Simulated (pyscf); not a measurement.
Single points on ωB97X-D3(BJ)/def2-SVP structures (PySCF, gas phase).

Problem. H₃C–N(CH₃)–Al(CH₃)–OH (SMILES C[N](C)[Al]([CH3])[OH]) + CH₄ (SMILES C) -> H₃C–N(CH₃)–Al(CH₃)–CH₃ (SMILES C[N](C)[Al]([CH3])[CH3]) + H₂O (SMILES O)
Surface: singlet. Broken: Al–O, C–H. Formed: Al–C, H–O. Give ΔE‡ and ΔE from ωB97M-D3(BJ)/def2-TZVP, relative to the separated reactants.

Solution. ΔE‡ = 35.6 kcal/mol, ΔE = +34.5 kcal/mol. Zero-point energy shifts the barrier by -1.1 kcal/mol. It is a four-centre exchange, with an imaginary mode of 1292i cm⁻¹. On the product side the descent ends in an adduct with a Al–O contact, 16.5 kcal/mol under the separated species and 17.0 kcal/mol under the saddle at ωB97X-D3(BJ)/def2-TZVP. What is counted as broken (Al–O) persists as a longer contact in the product adduct; parting that adduct is a step of its own. At the saddle there is also a short Al–H contact that neither side keeps. H₃C–N(CH₃)–Al(CH₃)–CH₃ lies 12.1 kcal/mol over its isomer H₃C–CH₂–CH₂–Al(CH₃)–NH₂ (electronic energy, ωB97M-D3(BJ)/def2-TZVP). One saddle was located; it need not be the lowest between these sides.
